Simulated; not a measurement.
B–N–GeH⁺, triplet: the ladder up to UCCSDT(Q)

Geometry: that of the B–N–GeH, doublet, kept fixed.

```xyz
4

B     0.0000   -0.0172   -2.4825
Ge    0.0000   -0.0374    0.5951
N     0.0000    0.0956   -1.2306
H     0.0000    1.5476    0.8391
```

Basis cc-pVDZ. Correlated methods freeze the noble-gas cores and the filled d shells of p-block atoms, which leaves 12 electrons in 44 orbitals. Prefix R: restricted or restricted open-shell reference; prefix U: unrestricted. No spin–orbit coupling is included, and no scalar relativity.

Full CI isn't at hand for all of this; UCCSDT(Q) serves as the reference, and is uncertain by the last step of the cluster series or more.

```
UHF ⟨S²⟩                          : 2.061
T1 diagnostic (RCCSD)             : 0.0398
largest doubles amplitude (RCCSD) : 0.053
T1 diagnostic (UCCSD)             : 0.0290
```

Question: From what is known of these methods and the diagnostics, rank them by the size of their error in total energy against UCCSDT(Q) in cc-pVDZ, smallest first (an estimate: the text doesn't fix the numbers).
A. UMP2
B. UCCSD
C. UCCSDT
D. UHF
E. UCCSD(T)

Answer: C (3.9 kJ/mol), E (7.4 kJ/mol), B (42.9 kJ/mol), A (94.0 kJ/mol), D (786.4 kJ/mol).

All errors are against UCCSDT(Q) in cc-pVDZ. Within each family the higher level lies nearer, as is usual though not guaranteed.

Cost: 102 timed runs behind this (inputs of 4 atoms) took 1.3 s to 3.7 min of wall time each (median 9.5 s), on one thread of Arm Neoverse V1. Among them: CCSD(T)/cc-pVDZ (12 runs), 12 to 50 s each; CCSDT(Q)/cc-pVDZ (12 runs), 74 s to 3.7 min each. The times give a sense of scale, and aren't a controlled comparison. The hosts were shared, so the times are rough. The program was a development build.
